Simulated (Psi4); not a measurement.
**UTPSS/def2-TZVP (ints tolerance 1e-12, sweep point 6) run of SiH (SMILES [SiH])**

What is the vertical doublet–quartet gap of SiH at UTPSS/def2-TZVP (ints tolerance 1e-12, sweep point 6)? 

The results are computed with Psi4 1.11.

4 further runs of the same task are left out: 4 set aside as unsound or not needed.

### Step 1. The molecule

SiH has 2 atoms, charge 0, and is taken as a doublet. SMILES: `[SiH]`. Geometry: relaxed at PBE0-D4/def2-TZVP.

Bond lengths: Si1–H2 1.532 Å.

### Step 2. A single-point energy at UTPSS/def2-TZVP (ints tolerance 1e-12, sweep point 6)

File input.in:

```
memory 1600 mb

molecule {
  0 2
  Si     0.00000000     0.00000000    -0.01432412
  H      0.00000000     0.00000000     2.88020718
  units bohr
  symmetry c1
}

set basis def2-TZVP
set reference uks
set puream true
set scf_type direct
set dft_radial_points 99
set dft_spherical_points 590
set ints_tolerance 1e-12
set maxiter 100

energy('tpss')
print_variables()
```

Run with:

```
psi4 -i input.in -o input.out -n 1
```

input.out:

```text
[...]
  Running in c1 symmetry.
[...]
  Nuclear repulsion =    4.836707068947569
[...]
  Multiplicity = 2
[...]
  Nalpha       = 8
  Nbeta        = 7
[...]
    Number of basis functions: 43
[...]
   @DF-UKS iter   1:  -289.98122988992782   -3.09079e-01   6.92686e-03 DIIS/ADIIS
[...]
   @UKS iter  11:  -290.01125828635872   -6.12715e-10   4.61604e-07 DIIS
[...]
   @S^2 Observed:                7.578933413E-01
[...]
    Orbital Energies [Eh]
    ---------------------
    Alpha Occupied:
       1A    -65.707294     2A     -5.137805     3A     -3.518863
       4A     -3.512298     5A     -3.506418     6A     -0.451110
       7A     -0.254369     8A     -0.170672
    Alpha Virtual:
       9A     -0.148831    10A      0.022346    11A      0.142554
      12A      0.170139    13A      0.172193    14A      0.172315
      15A      0.175715    16A      0.177692    17A      0.178498
      18A      0.188826    19A      0.327595    20A      0.453721
      21A      0.910905    22A      0.911853    23A      0.914618
      24A      0.914939    25A      0.927620    26A      0.931868
[...]
  @UKS Final Energy:  -290.01125828635872
   => Energetics <=
    Nuclear Repulsion Energy =              4.8367070689475691
    One-Electron Energy =                -410.9513974421758462
    Two-Electron Energy =                 137.3152429854625041
    DFT Exchange-Correlation Energy =     -21.2118108985929332
    Empirical Dispersion Energy =           0.0000000000000000
    VV10 Nonlocal Energy =                  0.0000000000000000
    Total Energy =                       -290.0112582863587249
[...]
 Multipole Moments:
 ------------------------------------------------------------------------------------
     Multipole            Electronic (a.u.)      Nuclear  (a.u.)        Total (a.u.)
 ------------------------------------------------------------------------------------
 L = 1.  Multiply by 2.5417464519 to convert [e a0] to [Debye]
 Dipole X            :          0.0000000            0.0000000            0.0000000
 Dipole Y            :         -0.0000000            0.0000000           -0.0000000
 Dipole Z            :         -1.3208035            1.3848507            0.0640473
 Magnitude           :                                                    0.0640473
[...]
```

Wall time 12 s (1 thread of Intel Xeon at 2.70GHz, shared host); peak memory 0.54 GiB.

### Step 3. The quartet

File job.dat:

```
memory 1600 MB

molecule {
  0 4
  Si     0.00000000     0.00000000    -0.01432412
  H      0.00000000     0.00000000     2.88020718
  units bohr
  symmetry c1
}

set reference uks
set puream true
set scf_type direct
set dft_radial_points 99
set dft_spherical_points 590
set ints_tolerance 1e-12
set maxiter 100

E, wfn = energy('tpss/def2-TZVP', return_wfn=True)
print_variables()
```

Run with:

```
psi4 -i job.dat -o job.out -n 1
```

job.out:

```text
[...]
  Running in c1 symmetry.
[...]
  Nuclear repulsion =    4.836707068947569
[...]
  Multiplicity = 4
[...]
  Nalpha       = 9
  Nbeta        = 6
[...]
    Number of basis functions: 43
[...]
   @DF-UKS iter   1:  -289.92600373899165   -2.53853e-01   7.07253e-03 ADIIS/DIIS
[...]
   @UKS iter   9:  -289.95346615014023   -2.71756e-08   5.72015e-07 DIIS
[...]
   @S^2 Observed:                3.751884089E+00
[...]
    Orbital Energies [Eh]
    ---------------------
    Alpha Occupied:
       1A    -65.710909     2A     -5.143385     3A     -3.519193
       4A     -3.518765     5A     -3.518765     6A     -0.484660
       7A     -0.311556     8A     -0.181996     9A     -0.181996
    Alpha Virtual:
      10A     -0.014170    11A      0.130409    12A      0.145248
      13A      0.145248    14A      0.155571    15A      0.158859
      16A      0.158859    17A      0.166882    18A      0.166882
      19A      0.305987    20A      0.417637    21A      0.882024
      22A      0.882024    23A      0.892132    24A      0.892132
      25A      0.897332    26A      0.897332    27A      0.944362
[...]
  @UKS Final Energy:  -289.95346615014023
   => Energetics <=
    Nuclear Repulsion Energy =              4.8367070689475691
    One-Electron Energy =                -410.7873214159927215
    Two-Electron Energy =                 137.2219348194241775
    DFT Exchange-Correlation Energy =     -21.2247866225192787
    Empirical Dispersion Energy =           0.0000000000000000
    VV10 Nonlocal Energy =                  0.0000000000000000
    Total Energy =                       -289.9534661501402297
[...]
 Multipole Moments:
 ------------------------------------------------------------------------------------
     Multipole            Electronic (a.u.)      Nuclear  (a.u.)        Total (a.u.)
 ------------------------------------------------------------------------------------
 L = 1.  Multiply by 2.5417464519 to convert [e a0] to [Debye]
 Dipole X            :         -0.0000000            0.0000000           -0.0000000
 Dipole Y            :          0.0000000            0.0000000            0.0000000
 Dipole Z            :         -1.3882632            1.3848507           -0.0034125
 Magnitude           :                                                    0.0034125
[...]
```

Wall time 11 s (1 thread of Intel Xeon at 2.70GHz, shared host); peak memory 0.54 GiB.

### Step 4. What came out

Level: UTPSS/def2-TZVP (ints tolerance 1e-12, sweep point 6).

```
                                        quantity          value
                           doublet: total energy  -290.01126 Eh
                          doublet: dipole moment         0.16 D
     doublet: HOMO energy (highest over α and β)       -4.64 eV
      doublet: LUMO energy (lowest over α and β)       -4.05 eV
                                   doublet: ⟨S²⟩          0.758
                           quartet: total energy  -289.95347 Eh
                          quartet: dipole moment         0.01 D
     quartet: HOMO energy (highest over α and β)       -4.95 eV
                                   quartet: ⟨S²⟩          3.752
vertical energy of the quartet above the doublet       1.573 eV
```

**Reading.** At this shape the quartet lies 1.57 eV (152 kJ/mol) above the doublet.
